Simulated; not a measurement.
Born–Oppenheimer molecular dynamics of H$_{7}$NSi (9 atoms, charge 0, multiplicity 1). It starts at the highest image of a converged band. Of that band: Neighbouring images differ by up to 1.4 eV, so the band resolves the path poorly. A vibrational analysis at the climbing image gives one clearly imaginary mode, 1341i cm⁻¹: a first-order saddle point.

Computed with RKS PBE0-D4/def2-SVP.

```json
{
  "ensemble": "NVE (velocity Verlet)",
  "time step": "0.5 fs",
  "steps asked": "200",
  "starting velocities drawn for": "300 K",
  "seed": "10614"
}
```

First frame:

```xyz
9
Properties=species:S:1:pos:R:3
Si 0.061 -0.069 0.111
N 0.161 -0.259 2.001
H -0.726 -0.332 2.505
H 0.759 0.423 2.471
H 1.304 0.350 -0.597
H -0.715 1.244 0.172
H -0.908 -0.967 -0.578
H 1.000 -1.652 0.522
H 0.713 -1.239 1.573
```

(1) How far do the bonds stretch over the last three quarters of this one trajectory? (Pairs bonded in most of those frames.)

Answers

(1) 
| bond | mean (Å) | spread (Å) | shortest | longest |
| --- | --- | --- | --- | --- |
| Si1–N2 | 1.737 | 0.058 | 1.65 | 1.82 |
| Si1–H5 | 1.501 | 0.020 | 1.47 | 1.54 |
| Si1–H6 | 1.507 | 0.025 | 1.47 | 1.55 |
| Si1–H7 | 1.503 | 0.021 | 1.47 | 1.53 |
| N2–H3 | 1.014 | 0.019 | 0.98 | 1.05 |
| N2–H4 | 1.013 | 0.015 | 0.99 | 1.03 |
| H8–H9 | 0.780 | 0.081 | 0.66 | 0.89 |

Mean temperature of the second half: 1766 K. The conserved energy stayed within 0.74 meV per atom of its start (net change 0.069 meV per atom), so the integration is sound. The kinetic energy rose, since the run started high on the potential surface and went downhill. It ends in pieces (H2 + H5NSi), so much of that is their flight and rotation, not heat. A run of 0.1 ps of so small a system gives no equilibrium averages. The orbitals stay closed-shell, which can raise the energy where a bond breaks towards radicals; this wasn't checked here.

Run time: 4 min on 1 thread of Intel(R) Xeon(R) Platinum 8375C CPU @ 2.90GHz (Ice Lake) (shared host), peak memory 0.13 GiB.
